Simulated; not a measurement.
Tetradymite Bi₂Se₃ was calculated with revPBE (PAW).

Numerical settings: plane-wave cutoff 520 eV, 10×10×10 k mesh, Fermi–Dirac smearing 0.01 eV, scalar-relativistic PAW data made under PBE.

Cell (relaxed at this level):

Space group R-3m, hexagonal axes (No. 166); a = 4.2204 Å, b = 4.2204 Å, c = 38.3813 Å, α = 90.00°, β = 90.00°, γ = 120.00°

```tsv
atom	site	symmetry	x	y	z
Bi	6c	3m	0.0000	0.0000	0.3845
Se	3a	-3m	0.0000	0.0000	0.0000
Se	6c	3m	0.0000	0.0000	0.2415
```
(The calculation used a cell of 5 atoms; values per cell refer to that cell.)

What does this level give for the band gap and smallest direct gap on the k points sampled?


- band gap: 0.89 eV
- smallest direct gap on the k points sampled: 1.24 eV

Note: revPBE has no dispersion term and hardly binds the layers of Bi₂Se₃, so the relaxed cell is far too long along c and its energy minimum very shallow. The gaps are those of nearly separate quintuple layers, not of the crystal at its real layer spacing.

Spin–orbit coupling is not included; with these elements it can move the gap by several tenths of an eV or more.

The computed numbers hold no vibrational or temperature effects.

Cost on a shared machine: very roughly 60 core-minutes.
